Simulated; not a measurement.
Results of PBEsol-D3(BJ) (PAW) for 1T (CdI2-type) TiTe2.

Run with plane-wave cutoff 520 eV, 18×18×10 k mesh (along the axes of the cell as run), Fermi–Dirac smearing 0.05 eV, no spin polarisation, scalar-relativistic PAW data made under PBE.

Computed at the level's own relaxed cell.

Q: What does this level give for the equilibrium volume per atom, pressure derivative B′ of the bulk modulus, lattice parameter a, c axis length and bulk modulus?

A: 
* **equilibrium volume per atom**: 23.53 Å³/atom
* **pressure derivative B′ of the bulk modulus**: 6.2
* **lattice parameter a**: 3.618 Å
* **c axis length**: 6.224 Å
* **bulk modulus**: 55.0 GPa

The run finds no gap.

Note: the volume lies 12 % below that of the published cell; the bulk modulus comes from volumes at which shape and atoms were relaxed.

Spin–orbit coupling is not included; it can open a gap where bands touch, and shift volumes and moduli.

The computed numbers hold no vibrational or temperature effects.
